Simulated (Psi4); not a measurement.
# [PH2]− (phosphanide) at r2SCAN/def2-TZVPPD (sweep point 5)

Aim: the energy change on altering one bond length of [PH2]− (phosphanide) at r2SCAN/def2-TZVPPD (sweep point 5), from 2 runs. 

Program for the calculation: Psi4 1.11.

### Step 1. Starting point

The species is [PH2]− (3 atoms), meant as a singlet with charge -1. SMILES: `[PH2-]`. The shape is that of a GFN2-xTB optimisation.

Bond lengths: P1–H2 1.345 Å, P1–H3 1.345 Å. Angles: H2–P1–H3 91.0°.

### Step 2. The energy at r2SCAN/def2-TZVPPD (sweep point 5)

Contents of input.inp:

```
memory 1600 mb

molecule mol {
  -1 1
  P      0.498920    -0.293580     0.245050
  H      0.105590     0.990220     0.165130
  H     -0.604500    -0.696650    -0.410180
  units angstrom
  symmetry c1
}

set {
  basis                def2-TZVPPD
  reference            rks
  puream               true
  scf_type             pk
  dft_radial_points    99
  dft_spherical_points 590
}

e_tot, wfn = energy('r2scan', return_wfn=True)
```

Started as:

```sh
$ psi4 -i input.inp -o input.out -n 1
```

input.out:

```text
[...]
  Running in c1 symmetry.
[...]
  Nuclear repulsion =   12.078193179372084
[...]
  Multiplicity = 1
[...]
  Nalpha       = 9
  Nbeta        = 9
[...]
    Number of basis functions: 82
[...]
   @RKS iter   1:  -342.33207007031029   -1.09868e-01   7.12568e-03 DIIS/ADIIS
[...]
   @RKS iter   7:  -342.51331602749576   -2.14315e-07   5.25343e-07 DIIS
[...]
    Orbital Energies [Eh]
    ---------------------
    Doubly Occupied:
       1A    -76.447379     2A     -6.164953     3A     -4.310070
       4A     -4.307389     5A     -4.303772     6A     -0.323484
       7A     -0.104820     8A     -0.014606     9A      0.076757
[...]
  @RKS Final Energy:  -342.51331602749576
   => Energetics <=
    Nuclear Repulsion Energy =             12.0781931793720840
    One-Electron Energy =                -502.0173262646185322
    Two-Electron Energy =                 171.5886543864839666
    DFT Exchange-Correlation Energy =     -24.1628373287332820
    Empirical Dispersion Energy =           0.0000000000000000
    VV10 Nonlocal Energy =                  0.0000000000000000
    Total Energy =                       -342.5133160274957618
[...]
 Multipole Moments:
 ------------------------------------------------------------------------------------
     Multipole            Electronic (a.u.)      Nuclear  (a.u.)        Total (a.u.)
 ------------------------------------------------------------------------------------
 L = 1.  Multiply by 2.5417464519 to convert [e a0] to [Debye]
 Dipole X            :          1.3802221           -1.5127552           -0.1325331
 Dipole Y            :         -0.7330780            0.8035019            0.0704239
 Dipole Z            :         -0.0000000            0.0000000           -0.0000000
 Magnitude           :                                                    0.1500818
[...]
```

Run time: 9.9 s. Hardware: 1 thread of Intel Xeon Platinum 8488C (Sapphire Rapids), shared host; peak memory 0.78 GiB.

### Step 3. The distorted shape

Contents of input.inp:

```
memory 1600 MB

molecule molecule1 {
  -1 1
  P      1.050656    -0.092036     0.572680
  H      0.657326     1.191764     0.492760
  H     -0.604500    -0.696650    -0.410180
  symmetry c1
}

set {
  basis def2-TZVPPD
  reference rks
  puream true
  scf_type pk
  dft_radial_points 99
  dft_spherical_points 590
}

e_tot, wfn = energy('r2scan', return_wfn=True)
```

Started as:

```sh
$ psi4 -i input.inp -o input.out -n 1
```

input.out:

```text
[...]
  Running in c1 symmetry.
[...]
  Nuclear repulsion =   10.051782345975223
[...]
  Multiplicity = 1
[...]
  Nalpha       = 9
  Nbeta        = 9
[...]
    Number of basis functions: 82
[...]
   @RKS iter   1:  -342.28390807705705   -2.14608e-01   6.94706e-03 DIIS/ADIIS
[...]
   @RKS iter   9:  -342.46776873010623   -1.02935e-08   4.13367e-07 DIIS
[...]
    Orbital Energies [Eh]
    ---------------------
    Doubly Occupied:
       1A    -76.496725     2A     -6.207429     3A     -4.355074
       4A     -4.349959     5A     -4.344860     6A     -0.309708
       7A     -0.077758     8A     -0.028022     9A      0.063462
[...]
  @RKS Final Energy:  -342.46776873010623
   => Energetics <=
    Nuclear Repulsion Energy =             10.0517823459752229
    One-Electron Energy =                -497.5412803119191949
    Two-Electron Energy =                 169.0561027996569692
    DFT Exchange-Correlation Energy =     -24.0343735638192229
    Empirical Dispersion Energy =           0.0000000000000000
    VV10 Nonlocal Energy =                  0.0000000000000000
    Total Energy =                       -342.4677687301062292
[...]
 Multipole Moments:
 ------------------------------------------------------------------------------------
     Multipole            Electronic (a.u.)      Nuclear  (a.u.)        Total (a.u.)
 ------------------------------------------------------------------------------------
 L = 1.  Multiply by 2.5417464519 to convert [e a0] to [Debye]
 Dipole X            :          2.6779703           -2.0953379            0.5826324
 Dipole Y            :         -0.3081817            0.6196306            0.3114489
 Dipole Z            :          0.0000000            0.0000000            0.0000000
 Magnitude           :                                                    0.6606519
[...]
```

Wall time 11 s (1 thread of Intel Xeon Platinum 8488C (Sapphire Rapids), shared host); peak memory 0.76 GiB.

### Step 4. Results

Level: r2SCAN/def2-TZVPPD (sweep point 5).

| quantity | value |
| --- | --- |
| first shape: total energy | -342.51332 Eh |
| first shape: HOMO energy | 2.09 eV |
| first shape: LUMO energy | 5.36 eV |
| first shape: HOMO–LUMO gap (to an unbound level, set by the basis) | 3.27 eV |
| distorted shape: total energy | -342.46777 Eh |
| distorted shape: HOMO energy | 1.73 eV |
| distorted shape: LUMO energy | 3.69 eV |
| distorted shape: HOMO–LUMO gap (to an unbound level, set by the basis) | 1.97 eV |
| energy change with the P1–H3 bond stretched from 1.345 to 2.018 Å | 1.239 eV |

In words: With the P1–H3 bond stretched from 1.345 to 2.018 Å the energy rises by 1.24 eV (29 kcal/mol). The first shape isn't relaxed at this level, so the change isn't measured from a minimum. The HOMO (first shape) lies at positive energy, 2.09 eV, as semi-local functionals often give for anions; only total energies tell whether the electron is bound. The HOMO (distorted shape) lies at positive energy, 1.73 eV, as semi-local functionals often give for anions; only total energies tell whether the electron is bound.
